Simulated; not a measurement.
Ideal-gas functions of CH$_{4}$OSi (`CO[SiH]`) at 400 K and 1 bar, from a frequency run at PBE0-D4/def2-TZVP.

Molar mass 60.13 g/mol, point group Cs (symmetry number 1), electronic degeneracy 1, moments of inertia 10.238, 85.061, 92.129 u Å². Harmonic wavenumbers (cm⁻¹, unscaled): 147, 306, 364, 760, 889, 1149, 1180, 1197, 1467, 1488, 1494, 1907, 3026, 3108, 3120.

Use S(trans) = R[1.5 ln M + 2.5 ln T − 1.1517]; rotational temperatures θ = 24.2544 K / I; S(rot) = R[ln(√π/σ · √(T³/θAθBθC)) + 1.5]; for each mode x = 1.438777 ν̃/T, S = R[x/(eˣ − 1) − ln(1 − e⁻ˣ)] and H = RT x/(eˣ − 1); 1 cm⁻¹ = 0.0119627 kJ/mol; R = 8.31446 J/(mol·K).

Q: By hand: the entropy, in J/(mol·K).

A: Translation 166.1. Rotation: θ = 2.3691, 0.2851, 0.2633 K, giving 99.1. Vibration, mode by mode: 13.71, 7.92, 6.64, 2.14, 1.48, 0.69, 0.63, 0.60, 0.27, 0.25, 0.25, 0.07, 0.00, 0.00, 0.00, in all 34.7. Electronic 0.0. Sum 299.9 J/(mol·K).

Q: By hand: H − E and G − E in kJ/mol, counted from the electronic energy.

A: Zero-point energy ½ × 21602 × 0.0119627 = 129.2; thermal vibration 8.0; translation, rotation and pV give 4 RT = 13.3. H − E = 150.5 kJ/mol, and G − E = 150.5 − 400 × 299.9/1000 = 30.5 kJ/mol.

Vibration gives 12 % of the entropy, 13.7 J/(mol·K) of it from the mode under 150 cm⁻¹: soft modes count most, and the harmonic formula is weakest for them.

Wall times of runs on this molecule (7 atoms): PBE0-D4/def2-TZVP relaxation, 11 s; PBE0-D4/def2-TZVP vibrational analysis, 39 s. They ran on 2 threads (processor not recorded). The program was a development build.
